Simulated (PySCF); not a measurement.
# ROHF/cc-pV(T+d)Z (max memory mb 1860) run of CH3B (SMILES B[CH])

What is the energy change on altering one bond length of CH3B at ROHF/cc-pV(T+d)Z (max memory mb 1860)? The job is set up through a Python script.

The results are computed with PySCF 2.14.0.

**1. The molecule**

CH3B has 5 atoms, charge 0, and is taken as a triplet. As SMILES, `B[CH]`. The shape is that of a GFN2-xTB optimisation. This is one conformer, not always the lowest.

Bond lengths: B1–C2 1.463 Å, B1–H3 1.182 Å, B1–H4 1.174 Å, C2–H5 1.068 Å. Angles: B1–C2–H5 150.8°, C2–B1–H3 120.4°, C2–B1–H4 121.9°, H3–B1–H4 117.7°.

**2. A single-point energy at ROHF/cc-pV(T+d)Z (max memory mb 1860)**

The input, input.py:

```python
# B[CH]
from pyscf import gto, scf

system = gto.M(
    atom='''
B     -0.666034    -0.758536    -0.134851
C      0.959112     1.473136    -0.268284
H     -0.583075    -2.113186     1.638052
H     -2.087429    -1.271294    -1.760034
H      2.377427     2.669900     0.525117
''',
    basis='cc-pv(t+d)z',
    unit='bohr',
    symmetry=True,
    charge=0,
    max_memory=1860,
    verbose=3,
    spin=2,
)

calc0 = scf.ROHF(system)
calc0.max_cycle = 100
calc0.kernel()
if not calc0.converged:
    calc0 = calc0.newton().run(calc0.mo_coeff, calc0.mo_occ)

energy = calc0.e_tot
print('E(%s) = %.9f' % ('HF', energy))
calc0.analyze()
```

Started as:

```sh
$ OMP_NUM_THREADS=1 python input.py
```

Output:

```text
converged SCF energy = -64.205751435844
E(HF) = -64.205751436
**** MO energy ****
                Roothaan           | alpha              | beta
MO #1   energy= -11.2464033188703  | -11.2640880262993  | -11.2287186112386  occ= 2
MO #2   energy= -7.59525291236409  | -7.59654271559743  | -7.59396310914228  occ= 2
MO #3   energy= -0.886950217236969 | -0.960635976786474 | -0.813264350166126 occ= 2
MO #4   energy= -0.687683891865108 | -0.705606871281236 | -0.669760952853159 occ= 2
MO #5   energy= -0.547073626367892 | -0.565045317928791 | -0.529101845482243 occ= 2
MO #6   energy= -0.500213349841275 | -0.510831573424527 | -0.489595217835572 occ= 2
MO #7   energy= -0.16699675970519  | -0.424080588841242 | 0.0900868909763564 occ= 1
MO #8   energy= -0.125540955811331 | -0.417508510402201 | 0.166427075487477  occ= 1
MO #9   energy= 0.134883436664383  | 0.112079429779994  | 0.157687481891482  occ= 0
MO #10  energy= 0.161838530543234  | 0.156414498835411  | 0.167262580052867  occ= 0
MO #11  energy= 0.202521896367173  | 0.198097439767847  | 0.206946335149418  occ= 0
MO #12  energy= 0.239290096057644  | 0.236748234935106  | 0.241831970574338  occ= 0
MO #13  energy= 0.25263115784967   | 0.248150341367792  | 0.257111772530496  occ= 0
MO #14  energy= 0.282395078229346  | 0.277459994271537  | 0.287330165914541  occ= 0
MO #15  energy= 0.311016880238267  | 0.303661724065105  | 0.318371945030637  occ= 0
MO #16  energy= 0.34043506413647   | 0.324631338600785  | 0.356238768200787  occ= 0
MO #17  energy= 0.423745947586998  | 0.404962497682778  | 0.442529368142753  occ= 0
MO #18  energy= 0.477700271065226  | 0.458559342573035  | 0.496841150976362  occ= 0
MO #19  energy= 0.507352109905639  | 0.476951806230448  | 0.53775253265407   occ= 0
MO #20  energy= 0.515169526078446  | 0.502126043520247  | 0.528213010738689  occ= 0
MO #21  energy= 0.569786866917745  | 0.562606236188729  | 0.576967496162107  occ= 0
MO #22  energy= 0.608287315240754  | 0.597754102283055  | 0.618820496817125  occ= 0
MO #23  energy= 0.618278119771378  | 0.605726723014396  | 0.630829542229612  occ= 0
MO #24  energy= 0.658851881909726  | 0.63952387846878   | 0.67817990774163   occ= 0
MO #25  energy= 0.679439712011082  | 0.655650526747455  | 0.703228853776573  occ= 0
MO #26  energy= 0.721697191492634  | 0.700960680851947  | 0.742433637806747  occ= 0
MO #27  energy= 0.811496371085896  | 0.795607437816025  | 0.827385304031243  occ= 0
[... 62 lines of this table left out ...]
MO #90  energy= 4.76974807272076   | 4.76723243552885   | 4.7722637099108    occ= 0
MO #91  energy= 4.8127681780646    | 4.8103723772959    | 4.81516397882569   occ= 0
MO #92  energy= 4.87893685962474   | 4.87514769893852   | 4.88272602022745   occ= 0
MO #93  energy= 5.02829348110228   | 5.02577293245596   | 5.03081402968803   occ= 0
MO #94  energy= 5.06690437943739   | 5.06498817703455   | 5.0688205818574    occ= 0
MO #95  energy= 5.33921057312775   | 5.33635014403292   | 5.34207100218244   occ= 0
MO #96  energy= 5.40082225946893   | 5.39122081168115   | 5.41042370734968   occ= 0
MO #97  energy= 5.43778037379328   | 5.43177261306536   | 5.44378813450656   occ= 0
MO #98  energy= 5.51160215776341   | 5.50379409889092   | 5.51941021655378   occ= 0
MO #99  energy= 5.78794865183327   | 5.78260066693839   | 5.79329663670473   occ= 0
MO #100 energy= 6.0480369475564    | 6.04188883003365   | 6.05418506508063   occ= 0
MO #101 energy= 9.69948741366297   | 9.69281767233102   | 9.70615715497562   occ= 0
MO #102 energy= 11.7046410483447   | 11.697000952891    | 11.712281143784    occ= 0
 ** Mulliken atomic charges  **
charge of    0B =      0.02218
charge of    1C =     -0.13971
charge of    2H =     -0.01532
charge of    3H =     -0.00754
charge of    4H =      0.14040
Dipole moment(X, Y, Z, Debye):  0.68392,  0.62357,  0.32544
```

It took 3.6 s on 1 thread of Arm Neoverse V1, shared host; peak memory 0.23 GiB.

**3. The distorted shape**

The input, job.py:

```python
from pyscf import gto, scf

mol = gto.M(
    atom='''
B     -0.523894    -0.707260     0.027667
C      1.101251     1.524412    -0.105766
H     -0.440935    -2.061910     1.800571
H     -2.087429    -1.271294    -1.760034
H      2.519566     2.721175     0.687635
''',
    max_memory=1860,
    symmetry=True,
    unit='bohr',
    spin=2,
    basis='cc-pv(t+d)z',
    verbose=3,
)

mf = scf.ROHF(mol)
mf.max_cycle = 100
mf.kernel()
if not mf.converged:
    mf = mf.newton().run(mf.mo_coeff, mf.mo_occ)

e_tot = mf.e_tot
print('E(%s) = %.9f' % ('HF', e_tot))
mf.analyze()
```

Started as:

```sh
$ OMP_NUM_THREADS=1 python job.py
```

Output:

```text
converged SCF energy = -64.2018656135569
E(HF) = -64.201865614
**** MO energy ****
                Roothaan           | alpha              | beta
MO #1   energy= -11.2494079851513  | -11.26710353277    | -11.231712437292   occ= 2
MO #2   energy= -7.6096442118514   | -7.61092602103447  | -7.60836240268075  occ= 2
MO #3   energy= -0.88930139769586  | -0.963533119885633 | -0.815069571831724 occ= 2
MO #4   energy= -0.682742948743094 | -0.701344231359671 | -0.664141718353526 occ= 2
MO #5   energy= -0.546502515688113 | -0.563817942750342 | -0.529186974814947 occ= 2
MO #6   energy= -0.484078923973389 | -0.494337658774858 | -0.473820313207073 occ= 2
MO #7   energy= -0.169599394207479 | -0.426866112359691 | 0.0876671150686541 occ= 1
MO #8   energy= -0.128317633052754 | -0.419770346931712 | 0.163135545995573  occ= 1
MO #9   energy= 0.133662708989625  | 0.110729462295164  | 0.156596008740326  occ= 0
MO #10  energy= 0.160635306203154  | 0.155129811499118  | 0.166140822679486  occ= 0
MO #11  energy= 0.201778671128489  | 0.197545141516262  | 0.206012189021084  occ= 0
MO #12  energy= 0.228144534421835  | 0.224980453177313  | 0.231308671033446  occ= 0
MO #13  energy= 0.260940236409803  | 0.256032784282084  | 0.265847532576958  occ= 0
MO #14  energy= 0.288307035171991  | 0.283685064267669  | 0.292929005371129  occ= 0
MO #15  energy= 0.304400547087441  | 0.296725916292392  | 0.31207502764332   occ= 0
MO #16  energy= 0.338529374339824  | 0.32269635070548   | 0.354362380175769  occ= 0
MO #17  energy= 0.421556221156129  | 0.403393079710248  | 0.439719348489562  occ= 0
MO #18  energy= 0.475855464973272  | 0.456627157298259  | 0.495083726814902  occ= 0
MO #19  energy= 0.505732901982332  | 0.475711967183382  | 0.535753958494412  occ= 0
MO #20  energy= 0.514767040480668  | 0.501490129941589  | 0.528043957471564  occ= 0
MO #21  energy= 0.561099399160494  | 0.555266137622431  | 0.566932645964211  occ= 0
MO #22  energy= 0.607600928789134  | 0.596198217023341  | 0.619003601718346  occ= 0
MO #23  energy= 0.611006822898746  | 0.599758325277411  | 0.622255333375623  occ= 0
MO #24  energy= 0.656958315628543  | 0.637821577345745  | 0.676095076407205  occ= 0
MO #25  energy= 0.666813284629566  | 0.642213845368726  | 0.691412689244502  occ= 0
MO #26  energy= 0.718133084275982  | 0.698251597837882  | 0.738014515385153  occ= 0
MO #27  energy= 0.788399598061551  | 0.771611334675386  | 0.805187857465818  occ= 0
[... 62 lines of this table left out ...]
MO #90  energy= 4.67334821892408   | 4.67080236990824   | 4.67589406800104   occ= 0
MO #91  energy= 4.73346991444774   | 4.73082402321077   | 4.73611580566199   occ= 0
MO #92  energy= 4.79282648177993   | 4.78985891341967   | 4.79579405003578   occ= 0
MO #93  energy= 4.86815571154891   | 4.86570871764      | 4.87060270538014   occ= 0
MO #94  energy= 5.01087476078003   | 5.00870022314721   | 5.01304929843599   occ= 0
MO #95  energy= 5.22374211909141   | 5.22087927529766   | 5.22660496284      occ= 0
MO #96  energy= 5.38853136409951   | 5.37881688509283   | 5.39824584321731   occ= 0
MO #97  energy= 5.40981280180346   | 5.40551404825767   | 5.41411155535048   occ= 0
MO #98  energy= 5.45511747507413   | 5.44576731329055   | 5.46446763678037   occ= 0
MO #99  energy= 5.72451120838475   | 5.71843859361416   | 5.73058382311793   occ= 0
MO #100 energy= 6.00708409305984   | 6.00067088751322   | 6.01349729862762   occ= 0
MO #101 energy= 9.29387481200818   | 9.28846570479751   | 9.29928391920576   occ= 0
MO #102 energy= 11.4833327356288   | 11.4743164974954   | 11.4923489737388   occ= 0
 ** Mulliken atomic charges  **
charge of    0B =      0.02891
charge of    1C =     -0.13852
charge of    2H =     -0.01243
charge of    3H =     -0.02017
charge of    4H =      0.14222
Dipole moment(X, Y, Z, Debye):  0.81793,  0.68556,  0.46220
```

Wall time 3.3 s (1 thread of Arm Neoverse V1, shared host); peak memory 0.23 GiB.

**4. Results**

Level: ROHF/cc-pV(T+d)Z (max memory mb 1860).

```
                                                         quantity         value
                                        first shape: total energy  -64.20575 Eh
                                       first shape: dipole moment        0.98 D
                                                first shape: ⟨S²⟩         2.000
                                    distorted shape: total energy  -64.20187 Eh
                                   distorted shape: dipole moment        1.16 D
                                            distorted shape: ⟨S²⟩         2.000
energy change with the B1–H4 bond stretched from 1.174 to 1.292 Å      0.106 eV
```

In words: With the B1–H4 bond stretched from 1.174 to 1.292 Å the energy rises by 0.11 eV (2.4 kcal/mol). The first shape isn't relaxed at this level, so the change isn't measured from a minimum. 
